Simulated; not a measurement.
Related cells compared by their volume per atom.

Cell A: Bi (R-3m), 2 atoms in the cell, k-point mesh 16×16×16 on the run's own vectors.
```yaml
crystal:
  lattice:
    - [-2.28989, 3.96621, 0.00000]
    - [-4.57978, 0.00000, 0.00000]
    - [-2.28989, 1.32207, 4.06536]
  atoms:
    - { symbol: Bi, position: [0.23362, 0.23362, 0.29914] }
    - { symbol: Bi, position: [0.76638, 0.76638, 0.70086] }
```

Cell B: Bi (C2/m), 2 atoms in the cell; this is a cell whose start was taken from, or built on, an entry of a structure database, and that this text hasn't matched to a measured one, k-point mesh 20×14×14 on the run's own vectors.
```yaml
crystal:
  lattice:
    - [-1.27796, 0.00000, 3.12472]
    - [-3.49906, 3.12834, 0.01562]
    - [-3.49906, -3.12834, 0.01562]
  atoms:
    - { symbol: Bi, position: [0.13960, 0.75435, 0.75435] }
    - { symbol: Bi, position: [0.86040, 0.24565, 0.24565] }
```

Plane-wave PAW calculations with the program, its PAW set soft_1. Each column's cells are at rest at that level. Cells are local rest points, mostly with their start's symmetry. The meshes named are those of the closing points. The cells printed are the PBE ones. With r2SCAN, cell B does not keep this monoclinic shape: it relaxes to a practically simple cubic structure, and its r2SCAN value is that structure's.

Values (Å³):

```
cell    PBE  r2SCAN (own geometry)
----  -----  ---------------------
A     36.92                  36.83
B     34.14                  34.45
```

With PBE the value of A exceeds that of B by 2.78 Å³. With r2SCAN (own geometry) the value of A exceeds that of B, now practically simple cubic, by 2.38 Å³.
